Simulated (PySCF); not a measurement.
# CFCl3: NMR shifts at several levels of theory

How much do the NMR shifts of CFCl3 (`FC(Cl)(Cl)Cl`) depend on the level of theory, and what does each level cost?

Computed with PySCF 2.14.0, with density-fitted response routines of our own, on a single molecule in the gas phase. Atoms count from 0, in the outputs and in this text.

## Step 1: Starting geometry

5 atoms, charge 0, multiplicity 1; geometry from: PBE0-D3(BJ)/def2-SVP.

Bonds of the start (Å): F0–C1 1.33, C1–Cl2 1.77, C1–Cl3 1.77, C1–Cl4 1.77.

## Step 2: Shielding tensors: OPBE/pcSseg-1

The job: settings as JSON, then the geometry in Å.

```
{"job": {"kind": "nmr", "xc": "OPBE", "basis": "pcSseg-1", "pop": false}, "charge": 0, "multiplicity": 1}
F     -0.996093     0.975129    -0.124366
C     -0.052047     0.051004    -0.006528
Cl     0.609105     0.126908     1.629643
Cl    -0.773841    -1.534103    -0.303362
Cl     1.212866     0.381071    -1.195388
```

With the program's defaults for keys left out, this is: GIAO OPBE/pcSseg-1 NMR shielding, non-relativistic, gas phase.

Log:

```text
coarse grid: 7048 points
cycle   1  E = -1518.1911683304  dE =  7.123e-01  |g| = 7.315e-01  |ddm| = 2.290e+00
cycle   2  E = -1517.7313827050  dE =  4.598e-01  |g| = 1.719e+00  |ddm| = 1.500e+00
cycle   3  E = -1518.2999740401  dE = -5.686e-01  |g| = 9.411e-02  |ddm| = 1.102e+00
cycle   4  E = -1518.3008385679  dE = -8.645e-04  |g| = 6.270e-02  |ddm| = 1.395e-01
cycle   5  E = -1518.3016279073  dE = -7.893e-04  |g| = 2.562e-02  |ddm| = 7.010e-02
cycle   6  E = -1518.3017423630  dE = -1.145e-04  |g| = 1.487e-03  |ddm| = 1.945e-02
cycle   7  E = -1518.3017428131  dE = -4.502e-07  |g| = 5.106e-04  |ddm| = 1.951e-03
final grid: 58056 points
cycle   8  E = -1518.3227471767  dE = -2.352e-04  |g| = 2.631e-02  |ddm| = 6.355e-02
cycle   9  E = -1518.3227418490  dE =  5.328e-06  |g| = 2.398e-02  |ddm| = 3.595e-02
cycle  10  E = -1518.3228030818  dE = -6.123e-05  |g| = 9.546e-03  |ddm| = 1.880e-02
cycle  11  E = -1518.3228184301  dE = -1.535e-05  |g| = 9.664e-04  |ddm| = 5.992e-03
cycle  12  E = -1518.3228186300  dE = -1.999e-07  |g| = 3.879e-04  |ddm| = 1.220e-03
cycle  13  E = -1518.3228186643  dE = -3.428e-08  |g| = 6.973e-05  |ddm| = 3.925e-04
cycle  14  E = -1518.3228186653  dE = -1.053e-09  |g| = 1.122e-05  |ddm| = 5.881e-05
cycle  15  E = -1518.3228186653  dE = -2.274e-11  |g| = 3.686e-06  |ddm| = 1.434e-05
converged SCF energy = -1518.3228186653

GIAO shielding tensors (ppm)
atom      isotropic    diamagn.    paramagn.     s11        s22        s33       span
  0 F      155.971     470.908    -314.937    143.214    143.364    181.335     38.121
  1 C       44.537     238.745    -194.209     42.533     42.588     48.489      5.957
  2 Cl     393.496    1144.593    -751.098     98.600    146.477    935.410    836.810
  3 Cl     393.057    1144.592    -751.535     97.661    145.838    935.673    838.012
  4 Cl     392.919    1144.591    -751.672     97.391    145.582    935.783    838.391
```

It took 7.1 s on 1 thread, shared host.

Shifts follow as δ = σ(reference) − σ, with reference shieldings (ppm) from runs at the same level and on the same kind of geometry: 13C TMS 185.1, 19F CFCl3 156.0, 35Cl HCl 939. The references are single molecules in the gas phase, so shifts against H2O, NH3, PH3, H3PO4 or CFCl3 are not on the usual liquid scales and can be off by tens of ppm. This molecule is itself the reference for 19F, where its shift is zero by definition. Atoms listed in one row are averaged.

```tsv
atoms	environment	σ (ppm)	δ (ppm)
C1	fully substituted sp3 carbon bonded to 3 Cl and F	44.5	140.6
F0	fluorine on an sp3 carbon	156.0	0.0
Cl2, Cl3, Cl4	chlorine bonded to C	393	546
```

## Step 3: Shielding tensors: B97-D/pcSseg-1

The job: settings as JSON, then the geometry in Å.

```
{"job": {"kind": "nmr", "xc": "B97-D", "basis": "pcSseg-1", "pop": false}, "charge": 0, "multiplicity": 1}
F     -0.996093     0.975129    -0.124366
C     -0.052047     0.051004    -0.006528
Cl     0.609105     0.126908     1.629643
Cl    -0.773841    -1.534103    -0.303362
Cl     1.212866     0.381071    -1.195388
```

Method: GIAO B97-D/pcSseg-1 NMR shielding, non-relativistic, gas phase.

Log:

```text
coarse grid: 7048 points
cycle   1  E = -1518.3482890533  dE =  7.236e-01  |g| = 8.040e-01  |ddm| = 2.214e+00
cycle   2  E = -1517.7971858607  dE =  5.511e-01  |g| = 1.894e+00  |ddm| = 1.662e+00
cycle   3  E = -1518.4752864002  dE = -6.781e-01  |g| = 1.167e-01  |ddm| = 1.203e+00
cycle   4  E = -1518.4766751803  dE = -1.389e-03  |g| = 7.194e-02  |ddm| = 1.658e-01
cycle   5  E = -1518.4777161435  dE = -1.041e-03  |g| = 3.104e-02  |ddm| = 7.980e-02
cycle   6  E = -1518.4778784506  dE = -1.623e-04  |g| = 1.914e-03  |ddm| = 2.346e-02
cycle   7  E = -1518.4778792122  dE = -7.616e-07  |g| = 5.123e-04  |ddm| = 2.133e-03
final grid: 58056 points
cycle   8  E = -1518.4563123839  dE =  1.280e-05  |g| = 2.646e-02  |ddm| = 3.402e-02
cycle   9  E = -1518.4560207416  dE =  2.916e-04  |g| = 4.675e-02  |ddm| = 4.281e-02
cycle  10  E = -1518.4564049759  dE = -3.842e-04  |g| = 7.064e-03  |ddm| = 3.148e-02
cycle  11  E = -1518.4564157388  dE = -1.076e-05  |g| = 1.508e-03  |ddm| = 6.905e-03
cycle  12  E = -1518.4564161602  dE = -4.214e-07  |g| = 3.465e-04  |ddm| = 1.451e-03
cycle  13  E = -1518.4564161863  dE = -2.601e-08  |g| = 2.764e-05  |ddm| = 3.235e-04
cycle  14  E = -1518.4564161864  dE = -1.662e-10  |g| = 5.145e-06  |ddm| = 3.170e-05
converged SCF energy = -1518.4564161864

GIAO shielding tensors (ppm)
atom      isotropic    diamagn.    paramagn.     s11        s22        s33       span
  0 F      154.772     472.242    -317.470    140.366    140.495    183.453     43.087
  1 C       32.160     238.187    -206.026     30.739     30.802     34.940      4.201
  2 Cl     353.310    1145.327    -792.017     35.277     89.736    934.916    899.639
  3 Cl     352.789    1145.326    -792.537     34.170     89.016    935.181    901.010
  4 Cl     352.658    1145.325    -792.666     33.961     88.724    935.290    901.329
```

Wall time 6.4 s (1 thread, shared host).

This run: δ C1 147.0, F0 0.0, Cl2 572 ppm (means over like atoms).

## Step 4: Nuclear shieldings: BHandHLYP/pcSseg-1

The job: settings as JSON, then the geometry in Å.

```
{"job": {"kind": "nmr", "xc": "BHandHLYP", "basis": "pcSseg-1", "pop": false}, "charge": 0, "multiplicity": 1}
F     -0.996093     0.975129    -0.124366
C     -0.052047     0.051004    -0.006528
Cl     0.609105     0.126908     1.629643
Cl    -0.773841    -1.534103    -0.303362
Cl     1.212866     0.381071    -1.195388
```

With the program's defaults for keys left out, this is: GIAO BHandHLYP/pcSseg-1 NMR shielding, non-relativistic, gas phase.

Log:

```text
coarse grid: 7048 points
cycle   1  E = -1518.1834071368  dE =  8.845e-01  |g| = 8.726e-01  |ddm| = 2.136e+00
cycle   2  E = -1518.0175987883  dE =  1.658e-01  |g| = 1.326e+00  |ddm| = 1.389e+00
cycle   3  E = -1518.3628008177  dE = -3.452e-01  |g| = 4.354e-02  |ddm| = 8.268e-01
cycle   4  E = -1518.3631706232  dE = -3.698e-04  |g| = 2.198e-02  |ddm| = 5.465e-02
cycle   5  E = -1518.3632556204  dE = -8.500e-05  |g| = 5.388e-03  |ddm| = 1.929e-02
cycle   6  E = -1518.3632621888  dE = -6.568e-06  |g| = 1.080e-03  |ddm| = 6.274e-03
final grid: 58056 points
cycle   7  E = -1518.3791342941  dE = -5.009e-06  |g| = 1.568e-03  |ddm| = 6.347e-03
cycle   8  E = -1518.3791345349  dE = -2.408e-07  |g| = 1.249e-03  |ddm| = 2.384e-03
cycle   9  E = -1518.3791347939  dE = -2.591e-07  |g| = 2.646e-04  |ddm| = 9.951e-04
cycle  10  E = -1518.3791348096  dE = -1.569e-08  |g| = 6.486e-05  |ddm| = 2.557e-04
cycle  11  E = -1518.3791348106  dE = -9.384e-10  |g| = 5.006e-06  |ddm| = 5.679e-05
converged SCF energy = -1518.3791348106

GIAO shielding tensors (ppm)
atom      isotropic    diamagn.    paramagn.     s11        s22        s33       span
  0 F      204.315     472.212    -267.897    183.313    183.409    246.224     62.911
  1 C       45.368     235.026    -189.657     44.095     44.157     47.852      3.757
  2 Cl     417.165    1144.120    -726.955    120.784    152.103    978.610    857.826
  3 Cl     416.672    1144.119    -727.447    119.748    151.441    978.828    859.080
  4 Cl     416.547    1144.118    -727.571    119.546    151.171    978.925    859.379
```

Wall time 4.7 s (1 thread, shared host).

This run: δ C1 138.6, F0 0.0, Cl2 525 ppm (means over like atoms).

## Step 5: Nuclear shieldings: LC-wPBE/pcSseg-1

The job: settings as JSON, then the geometry in Å.

```
{"job": {"kind": "nmr", "xc": "LC-wPBE", "basis": "pcSseg-1", "pop": false}, "charge": 0, "multiplicity": 1}
F     -0.996093     0.975129    -0.124366
C     -0.052047     0.051004    -0.006528
Cl     0.609105     0.126908     1.629643
Cl    -0.773841    -1.534103    -0.303362
Cl     1.212866     0.381071    -1.195388
```

Level: GIAO LC-wPBE/pcSseg-1 NMR shielding, non-relativistic, gas phase.

Log:

```text
coarse grid: 7048 points
cycle   1  E = -1517.6904145714  dE =  9.353e-01  |g| = 1.005e+00  |ddm| = 2.143e+00
cycle   2  E = -1517.5919987199  dE =  9.842e-02  |g| = 1.356e+00  |ddm| = 1.452e+00
cycle   3  E = -1517.9345420593  dE = -3.425e-01  |g| = 5.554e-02  |ddm| = 7.648e-01
cycle   4  E = -1517.9353558807  dE = -8.138e-04  |g| = 2.807e-02  |ddm| = 8.779e-02
cycle   5  E = -1517.9354902798  dE = -1.344e-04  |g| = 7.863e-03  |ddm| = 2.457e-02
cycle   6  E = -1517.9355109801  dE = -2.070e-05  |g| = 1.343e-03  |ddm| = 1.543e-02
cycle   7  E = -1517.9355125302  dE = -1.550e-06  |g| = 3.447e-04  |ddm| = 5.130e-03
final grid: 58056 points
cycle   8  E = -1518.0014239956  dE = -6.414e-05  |g| = 9.182e-03  |ddm| = 1.690e-02
cycle   9  E = -1518.0014183965  dE =  5.599e-06  |g| = 9.416e-03  |ddm| = 7.743e-03
cycle  10  E = -1518.0014312013  dE = -1.280e-05  |g| = 7.043e-04  |ddm| = 4.115e-03
cycle  11  E = -1518.0014312608  dE = -5.956e-08  |g| = 1.060e-04  |ddm| = 4.209e-04
cycle  12  E = -1518.0014312633  dE = -2.419e-09  |g| = 6.791e-05  |ddm| = 1.543e-04
cycle  13  E = -1518.0014312643  dE = -1.066e-09  |g| = 8.230e-06  |ddm| = 5.939e-05
cycle  14  E = -1518.0014312644  dE = -5.093e-11  |g| = 2.184e-06  |ddm| = 2.399e-05
converged SCF energy = -1518.0014312644

GIAO shielding tensors (ppm)
atom      isotropic    diamagn.    paramagn.     s11        s22        s33       span
  0 F      205.860     471.582    -265.722    195.013    195.117    227.450     32.437
  1 C       51.013     236.978    -185.966     45.702     45.763     61.572     15.870
  2 Cl     423.336    1144.218    -720.882    138.255    154.597    977.156    838.900
  3 Cl     422.879    1144.217    -721.338    137.274    153.983    977.380    840.106
  4 Cl     422.758    1144.216    -721.458    137.013    153.784    977.476    840.462
```

Run time: 10 s. Hardware: 1 thread, shared host.

Key values: δ C1 137.6, F0 0.0, Cl2 524 ppm (means over like atoms).

## Step 6: NMR shieldings: LDA/pcSseg-2

The job: settings as JSON, then the geometry in Å.

```
{"job": {"kind": "nmr", "xc": "LDA", "basis": "pcSseg-2", "pop": false}, "charge": 0, "multiplicity": 1}
F     -0.996093     0.975129    -0.124366
C     -0.052047     0.051004    -0.006528
Cl     0.609105     0.126908     1.629643
Cl    -0.773841    -1.534103    -0.303362
Cl     1.212866     0.381071    -1.195388
```

Level: GIAO LDA/pcSseg-2 NMR shielding, non-relativistic, gas phase.

Log:

```text
coarse grid: 7048 points
cycle   1  E = -1513.2029586706  dE =  6.534e-01  |g| = 6.726e-01  |ddm| = 1.786e+00
cycle   2  E = -1512.7885499468  dE =  4.144e-01  |g| = 1.654e+00  |ddm| = 1.055e+00
cycle   3  E = -1513.2868640913  dE = -4.983e-01  |g| = 1.082e-01  |ddm| = 7.931e-01
cycle   4  E = -1513.2876356410  dE = -7.715e-04  |g| = 8.766e-02  |ddm| = 1.370e-01
cycle   5  E = -1513.2891000692  dE = -1.464e-03  |g| = 2.717e-02  |ddm| = 6.174e-02
cycle   6  E = -1513.2892223160  dE = -1.222e-04  |g| = 3.158e-03  |ddm| = 1.606e-02
cycle   7  E = -1513.2892239351  dE = -1.619e-06  |g| = 6.946e-04  |ddm| = 1.905e-03
final grid: 58056 points
cycle   8  E = -1513.2747864828  dE = -2.039e-05  |g| = 2.593e-03  |ddm| = 1.155e-02
cycle   9  E = -1513.2747838289  dE =  2.654e-06  |g| = 4.392e-03  |ddm| = 3.334e-03
cycle  10  E = -1513.2747871296  dE = -3.301e-06  |g| = 8.971e-04  |ddm| = 2.759e-03
cycle  11  E = -1513.2747872707  dE = -1.411e-07  |g| = 3.004e-04  |ddm| = 6.335e-04
cycle  12  E = -1513.2747872883  dE = -1.765e-08  |g| = 8.284e-05  |ddm| = 1.932e-04
cycle  13  E = -1513.2747872896  dE = -1.299e-09  |g| = 9.376e-06  |ddm| = 4.658e-05
cycle  14  E = -1513.2747872897  dE = -1.683e-11  |g| = 1.376e-06  |ddm| = 5.582e-06
converged SCF energy = -1513.2747872897

GIAO shielding tensors (ppm)
atom      isotropic    diamagn.    paramagn.     s11        s22        s33       span
  0 F      138.244     468.182    -329.938    125.062    125.179    164.491     39.430
  1 C       21.240     236.412    -215.172     19.271     19.337     25.112      5.841
  2 Cl     318.868    1145.017    -826.149      1.092     48.773    906.739    905.646
  3 Cl     318.386    1145.014    -826.627      0.055     48.085    907.020    906.965
  4 Cl     318.278    1145.012    -826.735     -0.146     47.839    907.140    907.286
```

It took 14 s on 1 thread, shared host.

In short: δ C1 159.0, F0 0.0, Cl2 624 ppm (means over like atoms).

## Step 7: Shielding tensors: BLYP/pcSseg-2

The job: settings as JSON, then the geometry in Å.

```
{"job": {"kind": "nmr", "xc": "BLYP", "basis": "pcSseg-2", "pop": false}, "charge": 0, "multiplicity": 1}
F     -0.996093     0.975129    -0.124366
C     -0.052047     0.051004    -0.006528
Cl     0.609105     0.126908     1.629643
Cl    -0.773841    -1.534103    -0.303362
Cl     1.212866     0.381071    -1.195388
```

With the program's defaults for keys left out, this is: GIAO BLYP/pcSseg-2 NMR shielding, non-relativistic, gas phase.

Log:

```text
coarse grid: 7048 points
cycle   1  E = -1518.5354838908  dE =  6.700e-01  |g| = 7.251e-01  |ddm| = 1.734e+00
cycle   2  E = -1518.0576326056  dE =  4.779e-01  |g| = 1.797e+00  |ddm| = 1.126e+00
cycle   3  E = -1518.6318611272  dE = -5.742e-01  |g| = 1.136e-01  |ddm| = 8.393e-01
cycle   4  E = -1518.6329118851  dE = -1.051e-03  |g| = 8.640e-02  |ddm| = 1.466e-01
cycle   5  E = -1518.6343497481  dE = -1.438e-03  |g| = 3.035e-02  |ddm| = 6.408e-02
cycle   6  E = -1518.6345098254  dE = -1.601e-04  |g| = 2.618e-03  |ddm| = 1.799e-02
cycle   7  E = -1518.6345108036  dE = -9.783e-07  |g| = 8.106e-04  |ddm| = 1.623e-03
final grid: 58056 points
cycle   8  E = -1518.6391536374  dE = -3.942e-05  |g| = 5.209e-03  |ddm| = 1.567e-02
cycle   9  E = -1518.6391399170  dE =  1.372e-05  |g| = 1.016e-02  |ddm| = 7.095e-03
cycle  10  E = -1518.6391576975  dE = -1.778e-05  |g| = 1.345e-03  |ddm| = 4.924e-03
cycle  11  E = -1518.6391580277  dE = -3.302e-07  |g| = 6.644e-04  |ddm| = 1.531e-03
cycle  12  E = -1518.6391581058  dE = -7.809e-08  |g| = 2.782e-04  |ddm| = 5.263e-04
cycle  13  E = -1518.6391581201  dE = -1.437e-08  |g| = 8.247e-06  |ddm| = 1.630e-04
cycle  14  E = -1518.6391581201  dE = -7.731e-12  |g| = 5.902e-06  |ddm| = 1.063e-05
converged SCF energy = -1518.6391581201

GIAO shielding tensors (ppm)
atom      isotropic    diamagn.    paramagn.     s11        s22        s33       span
  0 F      143.129     469.392    -326.263    124.441    124.549    180.396     55.954
  1 C       16.731     234.800    -218.069     15.227     15.294     19.673      4.446
  2 Cl     326.951    1145.580    -818.629      1.564     50.445    928.844    927.281
  3 Cl     326.446    1145.577    -819.131      0.493     49.734    929.112    928.619
  4 Cl     326.319    1145.576    -819.257      0.300     49.432    929.224    928.924
```

It took 20 s on 1 thread, shared host.

Key values: δ C1 158.3, F0 0.0, Cl2 594 ppm (means over like atoms).

(Part 1 of 2 ends here.)
